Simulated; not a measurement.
Rock-salt SrS, relaxed (plane waves) with several semilocal functionals. Each gives its own volume and its own bulk modulus:

```
level   V0 (Å³/atom)  bulk modulus B0 (GPa)   ln V0   ln B0
------  ------------  ---------------------  ------  ------
LDA           25.725                  58.39  3.2475  4.0671
PBEsol        26.592                  53.23  3.2806  3.9746
PBE           27.775                  48.58  3.3241  3.8832
```

Q: Fit a straight line to ln B0 against ln V0. What does it predict for r²SCAN, whose volume is 27.584 Å³/atom?

A: With x = ln V0 and y = ln B0: means 3.28407 and 3.97497; Σ(Δx Δy) = -0.007041, Σ(Δx²) = 0.002952, so the slope is -2.39. At x = 3.3172 the line gives y = 3.97497 + (-2.39) × (3.3172 − 3.28407) = 3.8958, or 49.20 GPa. The run with r²SCAN gives 52.35 GPa, +6.4 % from the line. The rows used scatter about it by up to 0.9 %, while the largest value lies 20 % above the smallest. For comparison, PBE's own equation of state has B′ = 4.3, the slope −d ln B/d ln V at a fixed functional; the two needn't agree, since functionals also differ at one volume.

The program's density-functional and Hartree–Fock values are scalar-relativistic unless marked +SOC, with PAW data made under PBE.

The program is a first-principles code.
